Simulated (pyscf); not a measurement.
Four-centre exchange: H₃C–Si:–Cl (SMILES C[Si]Cl) [singlet] + H₂ (SMILES [H][H]) -> CH₄ (SMILES C) + :HSi–Cl (SMILES [SiH]Cl) [singlet]

Gas phase, singlet surface, charge 0. Bonds broken: C1–Si2, H7–H8. Bonds formed: C1–H7, Si2–H8. Structures and frequencies: ωB97X-D3(BJ)/def2-SVP in PySCF.

Transition state (Å):

```xyz
8

C     -1.0904     0.7365    -0.6417
Si    -0.2869    -0.6274     0.7633
Cl    -1.3043    -2.3262    -0.0040
H     -2.1400     0.5878    -0.3472
H     -1.0782     0.6247    -1.7409
H     -0.7771     1.7573    -0.3763
H      0.1366    -0.0803    -0.7586
H      0.9345    -0.6698    -0.3654
```

One imaginary mode, 1403i cm⁻¹; descent along it reached the two sides named.

```csv
bond,change,reactant side (Å),saddle,product side
C1–Si2,breaks,1.896,2.117,3.1
H7–H8,breaks,0.761,1.067,2.7
C1–H7,forms,3.4,1.479,1.101
Si2–H8,forms,3.0,1.664,1.529
```

Electronic energies relative to the separated reactants (eV):

```csv
level,barrier,reaction energy,reverse barrier
ωB97X-D3(BJ)/def2-TZVP,1.03,-0.10,1.12
PBE/def2-TZVP,0.71,-0.15,0.86
r²SCAN/def2-TZVP,0.77,-0.11,0.88
B3LYP-D3(BJ)/def2-TZVP,1.01,-0.16,1.17
PBE0-D3(BJ)/def2-TZVP,0.77,-0.14,0.91
M06-2X/def2-TZVP,1.03,-0.10,1.13
ωB97M-D3(BJ)/def2-TZVP,1.00,-0.15,1.15
HF/def2-TZVP,1.67,-0.41,2.08
```

With ωB97M-D3(BJ)/def2-TZVP energies and thermal terms (ideal gas, 1 atm, RRHO with modes under 100 cm⁻¹ raised to 100, one conformer, R ln 2 for chiral ones without a mode under 150 cm⁻¹), in eV:

```
T (K)   ΔH‡   ΔG‡     ΔH     ΔG
-----  ----  ----  -----  -----
298    1.04  1.42  -0.04  -0.07
600    1.00  1.83  -0.10  -0.08
900    0.98  2.24  -0.15  -0.06
1200   0.99  2.66  -0.18  -0.03
```

At the saddle there is also a short H–Si contact that neither side keeps. This is the saddle that the search found; another between the same sides may lie lower.
